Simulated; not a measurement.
We consider PdS (P4₂/m, No. 84), described by r²SCAN (PAW).

Numerical settings: plane-wave cutoff 560 eV, 10×10×8 k mesh (along the axes of the cell as run), Fermi–Dirac smearing 0.05 eV, scalar-relativistic PAW data made under PBE.

Cell (relaxed at this level):

```yaml
crystal:
  lattice:
    - [6.47384, 0.00000, 0.00000]
    - [0.00000, 6.47384, 0.00000]
    - [0.00000, 0.00000, 6.63601]
  atoms:
    - { symbol: Pd, position: [0.00000, 0.50000, 0.00000] }
    - { symbol: Pd, position: [0.50000, 0.00000, 0.50000] }
    - { symbol: Pd, position: [0.00000, 0.00000, 0.25000] }
    - { symbol: Pd, position: [0.00000, 0.00000, 0.75000] }
    - { symbol: Pd, position: [0.46810, 0.25737, 0.00000] }
    - { symbol: Pd, position: [0.53190, 0.74263, 0.00000] }
    - { symbol: Pd, position: [0.74263, 0.46810, 0.50000] }
    - { symbol: Pd, position: [0.25737, 0.53190, 0.50000] }
    - { symbol: S, position: [0.19304, 0.30793, 0.22875] }
    - { symbol: S, position: [0.80696, 0.69207, 0.22875] }
    - { symbol: S, position: [0.69207, 0.19304, 0.72875] }
    - { symbol: S, position: [0.30793, 0.80696, 0.72875] }
    - { symbol: S, position: [0.80696, 0.69207, 0.77125] }
    - { symbol: S, position: [0.19304, 0.30793, 0.77125] }
    - { symbol: S, position: [0.30793, 0.80696, 0.27125] }
    - { symbol: S, position: [0.69207, 0.19304, 0.27125] }
```

Q: Give the computed bulk modulus B0, band gap and pressure derivative B′ of the bulk modulus.

A: 
- bulk modulus B0 = 124 GPa
- band gap = 0.17 eV (on the SCF k mesh)
- pressure derivative B′ of the bulk modulus = 5.2

Note: the bulk modulus comes from volumes at which shape and atoms were relaxed.

Spin–orbit coupling is not included.
